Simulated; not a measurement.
C₃H₆Cl, charge -1, triplet, geometry from GFN2-xTB of the parent state (a higher spin typed on purpose: for a closed-shell molecule this is an excited state) (a gas-phase anion, which may not be bound at this level); BLYP/cc-pVDZ.

Here is a job for the program.
Input:
```yaml
crystal:
  periodic: [false, false, false]
  atoms:
    - {symbol: C, position_ang: [0.87874214, -0.57746196, 0.01178248]}
    - {symbol: C, position_ang: [2.36128716, -0.21090347, 0.01892378]}
    - {symbol: C, position_ang: [0.05260727, 0.70987802, 0.08469850]}
    - {symbol: H, position_ang: [0.66331677, -1.19415500, 0.89661526]}
    - {symbol: H, position_ang: [0.68416168, -1.22068093, -0.87379508]}
    - {symbol: H, position_ang: [2.99566787, -1.10167485, 0.03968092]}
    - {symbol: Cl, position_ang: [-1.73162036, 0.11908892, 0.00897987]}
    - {symbol: H, position_ang: [2.61173789, 0.36877995, -0.87023935]}
    - {symbol: H, position_ang: [2.58650261, 0.40082008, 0.89158272]}
    - {symbol: H, position_ang: [0.14033970, 1.19332350, -0.92893097]}
basis:
  gaussian:
    orbitals: cc-pVDZ
hamiltonian:
  xc: blyp
total_charge: -1
magnetization: {spin_polarized: true, initial_magnetization: 2}
```

Problem. Write the output that the program gives for this input, abridged.

Solution. 
```
Functional definition: BLYP
1152 factors; their error is unknown
mean field evaluation 1: about -15718.8393 eV, gradient 3.3e1 eV
mean field evaluation 2: about -15705.9306 eV, gradient 5.8e1 eV
mean field evaluation 4: about -15725.1573 eV, gradient 2.5e0 eV
mean field evaluation 8: about -15725.1878 eV, gradient 6.6e-2 eV
mean field evaluation 16: about -15725.1391 eV, gradient 3.8e-4 eV
mean field evaluation 32: about -15724.9085 eV, gradient 2.1e0 eV
mean field -15725.13907298 eV, -577.8882020498 hartree, gradient 6.0e-5 eV, S^2 2.003476; 3 other end points of the search recorded, 0 dependent functions left out
reference -15725.13940652 eV, -577.8882143074 hartree; 22, 20 occupied and 68, 70 virtual orbitals, 1152 factors
Total energy: -15725.13940652 eV, -577.8882143074 hartree
```
